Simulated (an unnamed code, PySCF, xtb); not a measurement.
Process, species as SMILES: SC1CCCCC1 + 7 C (CH4) → 6 CC (C2H6) [ethane] + CS (CH4S) [methanethiol]
Each molecule is optimised on its own at B3LYP-D3(BJ)/def2-TZVP (unnamed code), one conformer each, not searched for the lowest. Frequencies are from the unnamed code or PySCF.

Quantity: bond separation energy (enthalpy at 298 K, with B3LYP-D3(BJ) rigid-rotor harmonic-oscillator terms), in kcal/mol. Cores are frozen in the correlated levels unless marked. Spin-orbit coupling is left out. Non-relativistic. Basis-set limits of correlation are two-point, X^-3; Hartree-Fock from the larger set. [CCSD(T)-MP2]/basis is that difference in the basis named.

From measured enthalpies of formation at 298 K: 22.0 kcal/mol (SC1CCCCC1 -23.0, CRC Handbook; C (CH4) -17.8, ATcT 1.112; CC (C2H6) -20.0, ATcT 1.112; CS (CH4S) -5.5, G2/97 table). It holds spin-orbit effects, and any other conformers, which the calculations lack, and core correlation, which the frozen-core levels lack. This is an older compilation, not checked against later work.

```tsv
level	program	bond separation energy (kcal/mol)	error against measurement
GFN2-xTB	xtb	23.1	1.1
HF/6-31G*	unnamed code	11.0	-11.0
HF/aug-cc-pV(T+d)Z	unnamed code	11.2	-10.8
PBE-D3(BJ)/def2-TZVPD	unnamed code + dftd3	18.5	-3.5
r2SCAN/def2-TZVPD	unnamed code	19.4	-2.6
PBE0/def2-SVP	unnamed code	15.6	-6.4
PBE0-D4/def2-TZVP	unnamed code + dftd4	18.7	-3.3
PBE0/def2-TZVPD	unnamed code	15.4	-6.6
r2SCANh-D4/def2-TZVPD	unnamed code + dftd4	20.2	-1.8
r2SCAN0-D4/def2-TZVPD	unnamed code + dftd4	19.6	-2.4
r2SCAN0/def2-TZVPD	unnamed code	18.2	-3.8
HSE06-D3(BJ)/def2-TZVPD	unnamed code + dftd3	18.1	-3.9
CAM-B3LYP-D4/def2-TZVPD	unnamed code + dftd4	18.3	-3.7
LC-wPBE-D3(BJ)/def2-TZVPD	unnamed code + dftd3	19.9	-2.1
LC-wPBE-D4/def2-TZVPD	unnamed code + dftd4	20.5	-1.5
wB97X-V/def2-TZVPD	unnamed code	18.9	-3.1
B2PLYP-D4/def2-TZVPD	unnamed code + dftd4	20.3	-1.7
RI-MP2/cc-pV(T+d)Z	unnamed code	24.0	2.0
CCSD/aug-cc-pV(T+d)Z	unnamed code	19.8	-2.2
CCSD(T)/6-31G	unnamed code	22.1	0.1
RI-MP2/CBS(cc-pV(T+d)Z,cc-pV(Q+d)Z)+[CCSD(T)-MP2]/cc-pV(T+d)Z	unnamed code	21.4	-0.6
```
